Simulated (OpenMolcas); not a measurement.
# AlHClF (SMILES [F][AlH][Cl]): levels of theory compared

We compute a comparison of 6 runs (B3LYP/STO-3G, PBE0/STO-3G, SVWN5/STO-3G, UPBE/STO-3G, r2SCAN/STO-3G, MP2/STO-3G) of AlHClF. 

The calculation is run with OpenMolcas 26.06.

**1. The structure to begin with**

The species is AlHClF (4 atoms), meant as a singlet with charge 0. As SMILES, `[F][AlH][Cl]`. The F1–Al2 distance was set to 2.473 Å, away from the relaxed value.

Bond lengths: Al2–Cl3 2.017 Å, Al2–H4 1.507 Å. Angles: Cl3–Al2–H4 124.6°.

**2. A single-point energy at B3LYP/STO-3G (run 1)**

The input, test.input:

```
* AlClFH Kohn-Sham DFT
&GATEWAY
BasLib=$CurrDir
BasisSet
F.STO-3G....
F1 0.736027 -1.462585 1.862721 angstrom
End of Basis
BasisSet
Al.STO-3G....
Al2 0.062570 0.041320 0.018420 angstrom
End of Basis
BasisSet
Cl.STO-3G....
Cl3 -1.614690 -0.246020 -1.063620 angstrom
End of Basis
BasisSet
H.STO-3G....
H4 1.040570 1.165980 -0.202740 angstrom
End of Basis
&SEWARD
GridInput
Grid=UltraFine
End of Grid
&SCF
KSDFT=B3LYP
Thresholds=1e-10 1e-07 1e-07 1e-05
PrOrbitals=1 1
```

The basis set STO-3G is read from a file made from the Basis Set Exchange's data (not shown).

Run with:

```bash
$ export MOLCAS_MEM=1860
$ pymolcas test.input > test.log
```

Log:

```text
--- Start Module: gateway ---
[...]
--- Stop Module: gateway /rc=_RC_ALL_IS_WELL_ ---
--- Start Module: seward ---
[...]
      Basis functions           24
--- Stop Module: seward /rc=_RC_ALL_IS_WELL_ ---
--- Start Module: scf ---
[...]
       Convergence after  15 Iterations
[...]
::    Total KS-DFT energy                            -793.6228837285
[...]
      Total spin, S                                     0.0000000000
[...]
      Total electronic charge=   40.000000
      Total            charge=   -0.000000
[...]
      Dipole Moment (debye):
      Origin of the operator (angstrom)=   -0.4849   -0.4161   -0.0185
                   X=  1.1756E+00               Y=  1.2437E+00               Z= -1.2598E-01           Total=  1.7160E+00
      Quadrupole Moment (debye*angstrom):
[...]
--- Stop Module: scf /rc=_RC_ALL_IS_WELL_ ---
[...]
```

It took 5.1 s on 1 thread of Arm Neoverse V1, shared host; peak memory 0.37 GiB.

**3. The energy at PBE0/STO-3G (run 2)**

The input, test.input:

```
&gateway
baslib = $CurrDir
basisset
F.STO-3G....
F1 0.736027 -1.462585 1.862721 angstrom
End of Basis
basisset
Al.STO-3G....
Al2 0.062570 0.041320 0.018420 angstrom
End of Basis
basisset
Cl.STO-3G....
Cl3 -1.614690 -0.246020 -1.063620 angstrom
End of Basis
basisset
H.STO-3G....
H4 1.040570 1.165980 -0.202740 angstrom
End of Basis
&seward
gridinput
Grid=UltraFine
End of Grid
&scf
ksdft = PBE0
thresholds = 1e-10 1e-07 1e-07 1e-05
prorbitals = 1 1
```

The basis set STO-3G is read from a file made from the Basis Set Exchange's data (not shown).

Run with:

```bash
$ export MOLCAS_MEM=1860
$ pymolcas test.input > test.log
```

Log:

```text
--- Start Module: gateway ---
[...]
--- Stop Module: gateway /rc=_RC_ALL_IS_WELL_ ---
--- Start Module: seward ---
[...]
      Basis functions           24
--- Stop Module: seward /rc=_RC_ALL_IS_WELL_ ---
--- Start Module: scf ---
[...]
       Convergence after  16 Iterations
[...]
::    Total KS-DFT energy                            -793.3007888315
[...]
      Total spin, S                                     0.0000000000
[...]
      Total electronic charge=   40.000000
      Total            charge=   -0.000000
[...]
      Dipole Moment (debye):
      Origin of the operator (angstrom)=   -0.4849   -0.4161   -0.0185
                   X=  1.2176E+00               Y=  1.3351E+00               Z= -1.7199E-01           Total=  1.8151E+00
      Quadrupole Moment (debye*angstrom):
[...]
--- Stop Module: scf /rc=_RC_ALL_IS_WELL_ ---
[...]
```

Run time: 4.8 s. Hardware: 1 thread of Arm Neoverse V1, shared host; peak memory 0.37 GiB.

Runs 3 to 5 aren't shown in full; the table further down has their settings and results.

**4. The energy at MP2/STO-3G (run 6)**

The input, test.inp:

```
* AlClFH MP2
&GATEWAY
BASLIB=$CurrDir
BASISSET
F.STO-3G....
F1 0.736027 -1.462585 1.862721 angstrom
End of Basis
BASISSET
Al.STO-3G....
Al2 0.062570 0.041320 0.018420 angstrom
End of Basis
BASISSET
Cl.STO-3G....
Cl3 -1.614690 -0.246020 -1.063620 angstrom
End of Basis
BASISSET
H.STO-3G....
H4 1.040570 1.165980 -0.202740 angstrom
End of Basis
&SEWARD
&SCF
THRESHOLDS=1e-10 1e-07 1e-07 1e-05
PRORBITALS=1 1
&MBPT2
FROZEN=11
```

The basis set STO-3G is read from a file made from the Basis Set Exchange's data (not shown).

Run with:

```bash
$ export MOLCAS_MEM=1860
$ pymolcas test.inp > test.log
```

Log:

```text
--- Start Module: gateway ---
[...]
--- Stop Module: gateway /rc=_RC_ALL_IS_WELL_ ---
[...]
      Basis functions           24
[...]
--- Start Module: scf ---
[...]
       Convergence after  14 Iterations
[...]
::    Total SCF energy                               -792.1280146599
[...]
      Total spin, S                                     0.0000000000
[...]
      Total electronic charge=   40.000000
      Total            charge=   -0.000000
[...]
      Dipole Moment (debye):
      Origin of the operator (angstrom)=   -0.4849   -0.4161   -0.0185
                   X=  1.2194E+00               Y=  1.7018E+00               Z= -4.8248E-01           Total=  2.1485E+00
      Quadrupole Moment (debye*angstrom):
[...]
--- Stop Module: scf /rc=_RC_ALL_IS_WELL_ ---
--- Start Module: mbpt2 ---
[...]
WARNING!
Default frozen orbitals as non valence orbitals is overwritten by user input.
Default values:   8
[...]
       Reference weight ( Cref**2 )         =        0.93342
::    Total MBPT2 energy                             -792.2055740570
[...]
      Total MBPT2 calculations                           0.04      0.04
--- Stop Module: mbpt2 /rc=_RC_ALL_IS_WELL_ ---
[...]
```

Run time: 1.8 s. Hardware: 1 thread of Arm Neoverse V1, shared host; peak memory 0.37 GiB.

**5. The series**

| run | level | scramble | integration grid | frozen core orbitals | energy (Eh) | dipole moment (D) of the reference | HOMO energy (eV) | LUMO energy (eV) | wall time |
| --- | --- | --- | --- | --- | --- | --- | --- | --- | --- |
| 1 | B3LYP/STO-3G | – | UltraFine | – | -793.622884 | 1.72 | -2.56 | 1.40 | 5.1 s |
| 2 | PBE0/STO-3G | – | UltraFine | – | -793.300789 | 1.82 | -2.90 | 1.63 | 4.8 s |
| 3 | SVWN5/STO-3G | – | UltraFine | – | -790.361148 | 1.70 | -0.41 | 0.76 | 4.5 s |
| 4 | UPBE/STO-3G | 0.25 | UltraFine | – | -793.187146 | 1.63 | -0.47 | 0.79 | 7.2 s |
| 5 | r2SCAN/STO-3G | – | UltraFine | – | -793.576148 | 1.73 | -0.97 | 0.83 | 6.3 s |
| 6 | MP2/STO-3G | – | – | 11 | -792.205574 | 2.15 | -6.35 | 5.32 | 1.8 s |

**6. What came out**

```
                                           quantity          value
                                run 6: total energy  -792.20557 Eh
          run 6: dipole moment (mean-field density)         2.15 D
         run 6: HOMO energy (Hartree–Fock orbitals)       -6.35 eV
         run 6: LUMO energy (Hartree–Fock orbitals)        5.32 eV
       run 6: HOMO–LUMO gap (Hartree–Fock orbitals)       11.67 eV
run 6: correlation energy (11 core orbitals frozen)      -77.6 mEh
```

In words: Among the runs that give it from their own density at one geometry, the dipole moment runs from 1.63 D (UPBE/STO-3G) to 1.82 D (PBE0/STO-3G). Totals of different functionals can't be ranked against each other. In runs 1, 2, 3, 4, 5, 6 the basis is minimal, so dipoles, gaps and forces are rough. All runs together took 30 s, the longest 7.2 s.
